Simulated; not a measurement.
Program: an electronic-structure code. Geometries: PBE0-D4/def2-TZVP. ΔE: electronic, gas phase. CCSD(T)/CBS adds triple-zeta CCSD(T) − MP2 to the extrapolated MP2 energy (def2 sets, frozen cores). DFT in def2-TZVPP. B3LYP here is the variant with VWN-RPA as its local correlation; programs differ in this. One conformer a species, not always the lowest.

`CNCF` + `FC1C=N1` → `FCC1(F)C=N1` + CH₃NH₂  (formal exchange of groups at a C–N bond)

`CNCF`:

Z-matrix (Å, degrees):
```
C
N 1 1.449
H 1 1.096 2 113.8
H 1 1.093 2 109.0 3 120.6
H 1 1.091 2 109.5 3 -121.9
C 2 1.397 1 116.4 3 -64.1
H 2 1.010 1 112.3 3 66.8
F 6 1.411 2 113.7 1 63.1
H 6 1.092 2 110.4 1 -177.9
H 6 1.093 2 110.2 1 -55.3
```

`FC1C=N1`:

```xyz
6

F    -0.475    0.000    1.613
C     0.072   -0.378    0.426
C    -0.155    0.415   -0.729
N     0.979    0.588   -0.207
H     0.327   -1.432    0.441
H    -0.748    0.808   -1.544
```

`FCC1(F)C=N1`:

```xyz
9

F     0.823   -1.849   -0.182
C    -0.130   -1.037    0.396
C     0.213    0.400    0.196
F     1.262    0.781    0.979
C    -0.105    1.212   -0.927
N    -0.861    1.404    0.060
H    -1.097   -1.251   -0.065
H    -0.169   -1.264    1.465
H     0.064    1.605   -1.922
```

CH₃NH₂:

```xyz
7

C     0.517    0.234   -0.031
N    -0.900   -0.082   -0.085
H     1.159   -0.554    0.389
H     0.665    1.137    0.566
H     0.877    0.456   -1.038
H    -1.257   -0.280    0.841
H    -1.060   -0.910   -0.643
```

```json
{"level": "r2SCAN-D4", "ΔE (kcal/mol)": "1.4", "difference from CCSD(T)/CBS": "0.8"}
{"level": "B3LYP-D4", "ΔE (kcal/mol)": "1.7", "difference from CCSD(T)/CBS": "1.1"}
{"level": "ωB97X-V", "ΔE (kcal/mol)": "1.4", "difference from CCSD(T)/CBS": "0.8"}
{"level": "ωB97M-V", "ΔE (kcal/mol)": "1.0", "difference from CCSD(T)/CBS": "0.4"}
{"level": "B2PLYP", "ΔE (kcal/mol)": "1.6", "difference from CCSD(T)/CBS": "1.0"}
{"level": "MP2/def2-TZVPP", "ΔE (kcal/mol)": "0.9", "difference from CCSD(T)/CBS": "0.3"}
{"level": "SCS-MP2/def2-TZVPP", "ΔE (kcal/mol)": "0.9", "difference from CCSD(T)/CBS": "0.3"}
{"level": "CCSD/def2-TZVPP", "ΔE (kcal/mol)": "0.8", "difference from CCSD(T)/CBS": "0.2"}
{"level": "MP2/CBS(def2)", "ΔE (kcal/mol)": "0.6", "difference from CCSD(T)/CBS": "0.0"}
{"level": "CCSD/CBS(def2)", "ΔE (kcal/mol)": "0.5", "difference from CCSD(T)/CBS": "-0.1"}
{"level": "CCSD(T)/CBS", "ΔE (kcal/mol)": "0.6", "difference from CCSD(T)/CBS": "0"}
```

Largest T1 diagnostic among the species: 0.012.

CCSD(T)/CBS has its own doubt, a few kJ/mol and more with outer-core shells, so smaller differences from it don't rank the levels.

Wall times of runs on species here (6 to 10 atoms): PBE0-D4/def2-TZVPP single point (4 runs), 1.1 to 2.5 s each on 2 to 4 threads; r2SCAN-D4/def2-TZVPP single point (4 runs), 2.1 to 3.5 s each on 2 to 4 threads; B97M-V/def2-TZVPP single point (3 runs), 3.6 to 6.5 s each on 2 threads; wB97M-V/def2-TZVPP single point (4 runs), 4.1 to 8 s each on 2 to 4 threads; PBE0-D4/def2-TZVP relaxation (4 runs), 4.4 to 31 s each on 2 to 4 threads; CCSD(T)/def2-TZVPP single point (4 runs), 7 s to 2.2 min each on 2 to 4 threads. They ran on AMD EPYC 7B13 or Arm Neoverse V1 (where recorded). Some hosts were shared with other jobs. The program was a development build.
